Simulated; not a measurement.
# CH₅NO₂S (built from SMILES N.OC(O)=S): a reaction path by the nudged elastic band

The runs use an electronic-structure code, Gaussian basis; PBE0-D4/def2-SVP.

## 1. The system as given

The first end: 10 atoms, charge 0, spin multiplicity 1.

Atoms are counted from 1 here; the program's logs count them from 0.

Bond lengths: H1–O2 1.040 Å, O2–C3 1.303 Å, C3–O4 1.327 Å, C3–S5 1.649 Å, O4–H8 0.968 Å, H6–N7 1.020 Å, N7–H9 1.012 Å, N7–H10 1.012 Å. Angles: H1–O2–C3 111.4°, O2–C3–O4 112.0°, O2–C3–S5 127.4°, O4–C3–S5 120.6°, C3–O4–H8 107.7°, H6–N7–H9 108.8°, H6–N7–H10 108.8°, H9–N7–H10 108.5°.

As a file:

| atom | x (Å) | y (Å) | z (Å) |
| --- | --- | --- | --- |
| H1 | -0.6225 | 0.2073 | 0.1813 |
| O2 | 0.0353 | 0.5071 | 0.9297 |
| C3 | 1.2582 | 0.1470 | 0.6594 |
| O4 | 2.1093 | 0.5231 | 1.6062 |
| S5 | 1.7889 | -0.6770 | -0.6671 |
| H6 | -0.6710 | -0.7229 | -1.5160 |
| N7 | -1.4645 | -0.3130 | -1.0243 |
| H8 | 1.6044 | 0.9873 | 2.2891 |
| H9 | -2.1429 | -1.0404 | -0.8362 |
| H10 | -1.8951 | 0.3813 | -1.6221 |

The second end:

```mol
CH5NO2S
  3D, bonds by distance, orders not assigned

 10  8  0  0  0  0  0  0  0  0999 V2000
   -1.5618    0.1504   -0.2203 H   0  0
    0.1123    0.6349    1.1850 O   0  0
    1.1920    0.2461    0.8181 C   0  0
    2.3136    0.4415    1.5268 O   0  0
    1.5541   -0.6284   -0.6573 S   0  0
    0.2323   -0.6221   -1.0601 H   0  0
   -1.6222   -0.3330   -1.1116 N   0  0
    2.0500    0.9250    2.3227 H   0  0
   -2.2547   -1.1161   -1.0088 H   0  0
   -2.0155    0.3016   -1.7946 H   0  0
  1  7  8  0
  2  3  8  0
  3  4  8  0
  3  5  8  0
  4  8  8  0
  5  6  8  0
  7  9  8  0
  7 10  8  0
M  END
```

## 2. The band at PBE0-D4/def2-SVP

The input, neb/in.yaml:

```yaml
crystal:
  periodic: [false, false, false]
  atoms:
    - {symbol: H, position_ang: [-0.622457, 0.207305, 0.181270]}
    - {symbol: O, position_ang: [0.035278, 0.507068, 0.929705]}
    - {symbol: C, position_ang: [1.258234, 0.147002, 0.659397]}
    - {symbol: O, position_ang: [2.109251, 0.523110, 1.606210]}
    - {symbol: S, position_ang: [1.788851, -0.676950, -0.667140]}
    - {symbol: H, position_ang: [-0.671003, -0.722890, -1.516047]}
    - {symbol: N, position_ang: [-1.464509, -0.312975, -1.024338]}
    - {symbol: H, position_ang: [1.604448, 0.987305, 2.289144]}
    - {symbol: H, position_ang: [-2.142886, -1.040425, -0.836240]}
    - {symbol: H, position_ang: [-1.895106, 0.381349, -1.622062]}
basis:
  gaussian: {orbitals: def2-SVP}
hamiltonian: {xc: pbe0, dispersion: d4}
neb:
  images: 5
  climbing: true
  max_iterations: 40
  initial_path: idpp
  final_atoms:
    - {symbol: H, position_ang: [-1.561802, 0.150444, -0.220326]}
    - {symbol: O, position_ang: [0.112270, 0.634929, 1.184976]}
    - {symbol: C, position_ang: [1.191967, 0.246140, 0.818114]}
    - {symbol: O, position_ang: [2.313614, 0.441537, 1.526799]}
    - {symbol: S, position_ang: [1.554082, -0.628406, -0.657275]}
    - {symbol: H, position_ang: [0.232256, -0.622137, -1.060104]}
    - {symbol: N, position_ang: [-1.622168, -0.333016, -1.111596]}
    - {symbol: H, position_ang: [2.049997, 0.924960, 2.322651]}
    - {symbol: H, position_ang: [-2.254660, -1.116147, -1.008757]}
    - {symbol: H, position_ang: [-2.015458, 0.301595, -1.794584]}
```

Command:

```bash
$ dft run in.yaml --threads 4 --pin off --events-out ev --progress --plain --max-ram 9574MiB
```

**Question.** How long does this run take on 4 threads of Arm Neoverse V2, shared host?

About 81 s.
